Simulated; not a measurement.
We consider hcp Mg, described by LDA (PAW).

Settings: plane-wave cutoff 520 eV, 24×24×12 k mesh (along the axes of the cell as run), Fermi–Dirac smearing of the program's default width, scalar-relativistic PAW data made under PBE.

Computed at the level's own relaxed cell.

Hill averages of the elastic tensor: K = 39.8 GPa, G = 22.2 GPa. Volume 21.612 Å³/atom, mean atomic mass 24.305 u.

Q: Work out the density, the sound velocities of a polycrystal and the elastic Debye temperature at this level.

A: ρ = 1.66054 × 24.305/21.612 = 1.867 g/cm³. v_l = √[(K + 4G/3)/ρ] = 6.097 km/s and v_t = √(G/ρ) = 3.448 km/s. The mean follows from 3/v_m³ = 1/v_l³ + 2/v_t³: v_m = 3.835 km/s. Θ_D = (ħ/k_B) v_m (6π²/V)^(1/3) = 76.38 K Å s/km × 3.835 × 1.3993 Å⁻¹ = 410 K, counting all atoms of the cell.

The program is a first-principles code.
